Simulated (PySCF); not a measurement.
# C₄H₆ (charge 0, multiplicity 1)

Calculation: PySCF 2.14.0 with B3LYP-D3(BJ)/def2-TZVP. In this run the bonds changed from the drawn structure [CH2]C([CH2])=C.

```json
{
 "HOMO": "-7.20 eV",
 "dipole_moment": "0.45 D",
 "LUMO": "-0.10 eV",
 "HOMO–LUMO gap": "7.10 eV",
 "total_energy": "-4245.96 eV",
 "cost": "about 29 core-seconds (a rough figure)"
}
```

```xyz
10

C      1.1326    -0.1669     0.2478
C     -0.2297     0.2725    -0.0486
C     -0.0028    -1.1709    -0.0077
C     -1.0707     1.2681    -0.2278
H      1.8939    -0.0609    -0.5166
H      1.5025    -0.0722     1.2624
H     -0.3769    -1.7348     0.8393
H      0.0131    -1.7236    -0.9402
H     -0.7477     2.2995    -0.1509
H     -2.1143     1.0891    -0.4577
```
